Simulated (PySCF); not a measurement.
**A survey of 17O NMR shifts**

- structure optimised with GFN2-xTB
- shielding tensors at PBE0/pcSseg-1 (GIAO)
- code: PySCF
- isolated molecule, no relativistic terms, a single conformation, averaged over atoms made equivalent by symmetry, fast rotation or ring inversion

Shieldings were converted by a linear fit to measured shifts: 17O: δ = 266.70 − 0.911σ (rms 10.7 ppm, 155 shifts, 12.2 ppm with the 3 outliers that the fit left out vs liquid water, solution or neat liquid). Occasional misses reach two or three times the rms, and more in compound classes unlike the fitted ones.

Q: Give the 17O shifts of `CC(C)C(N)=O`, `C=CO/C=C(\C)OC=O`, `C=C1[C@@H](C(=O)O)[C@H]1OC`, `C=C[C@@H]1OC[C@@H]1C(=O)O`, `C=NN[SiH2][SiH2]O[SiH3]`, `C[Si@@H]1N[Si@H](O)N[SiH2]1`.

A: 
```json
{"compound": "CC(C)C(N)=O", "environment": "amide-type carbonyl oxygen", "δ (ppm)": "328.8"}
{"compound": "[CH2:1]=[CH:2][O:3]/[CH:4]=[C:5](\\[CH3:6])[O:7][CH:8]=[O:9]", "environment": "O9: ester carbonyl oxygen", "δ (ppm)": "376.9"}
{"compound": "[CH2:1]=[CH:2][O:3]/[CH:4]=[C:5](\\[CH3:6])[O:7][CH:8]=[O:9]", "environment": "O7: ester alkoxy oxygen", "δ (ppm)": "175.1"}
{"compound": "[CH2:1]=[CH:2][O:3]/[CH:4]=[C:5](\\[CH3:6])[O:7][CH:8]=[O:9]", "environment": "O3: ether oxygen", "δ (ppm)": "121.7"}
{"compound": "[CH2:1]=[C:2]1[C@@H:3]([C:4](=[O:5])[OH:6])[C@H:7]1[O:8][CH3:9]", "environment": "O5: carbonyl oxygen", "δ (ppm)": "353.2"}
{"compound": "[CH2:1]=[C:2]1[C@@H:3]([C:4](=[O:5])[OH:6])[C@H:7]1[O:8][CH3:9]", "environment": "O6: acid hydroxyl oxygen", "δ (ppm)": "161.2"}
{"compound": "[CH2:1]=[C:2]1[C@@H:3]([C:4](=[O:5])[OH:6])[C@H:7]1[O:8][CH3:9]", "environment": "O8: ether oxygen", "δ (ppm)": "-11.5"}
{"compound": "[CH2:1]=[CH:2][C@@H:3]1[O:4][CH2:5][C@@H:6]1[C:7](=[O:8])[OH:9]", "environment": "O8: carbonyl oxygen", "δ (ppm)": "367.5"}
{"compound": "[CH2:1]=[CH:2][C@@H:3]1[O:4][CH2:5][C@@H:6]1[C:7](=[O:8])[OH:9]", "environment": "O9: acid hydroxyl oxygen", "δ (ppm)": "152.4"}
{"compound": "[CH2:1]=[CH:2][C@@H:3]1[O:4][CH2:5][C@@H:6]1[C:7](=[O:8])[OH:9]", "environment": "O4: ether oxygen", "δ (ppm)": "-21.4"}
{"compound": "C=NN[SiH2][SiH2]O[SiH3]", "environment": "oxygen bonded to 2 Si", "δ (ppm)": "-45.2"}
{"compound": "C[Si@@H]1N[Si@H](O)N[SiH2]1", "environment": "oxygen bonded to Si, H", "δ (ppm)": "21.2"}
```

Q: Order these by 17O shift, lowest first.
A. CC(=O)N(C)C
B. C=NN[SiH2][SiH2]O[SiH3]
C. C1COCCN1

A: B (-45.2 ppm, oxygen bonded to 2 Si), C (6.0 ppm, ether oxygen), A (353.1 ppm, amide-type carbonyl oxygen).

In solution the two oxygens of a carboxylic acid give one averaged line by proton exchange, and hydrogen bonding shields acid and N–H amide carbonyl oxygens by tens of ppm; neither is in these numbers.

Cost: 9 timed runs behind this (PBE0/pcSseg-1 NMR shielding; inputs of 15 to 17 atoms) needed 11 to 93 s of wall time each (median 34 s), on one thread of various Arm Neoverse and Intel Xeon processors (where recorded). Some hosts were shared with other jobs.
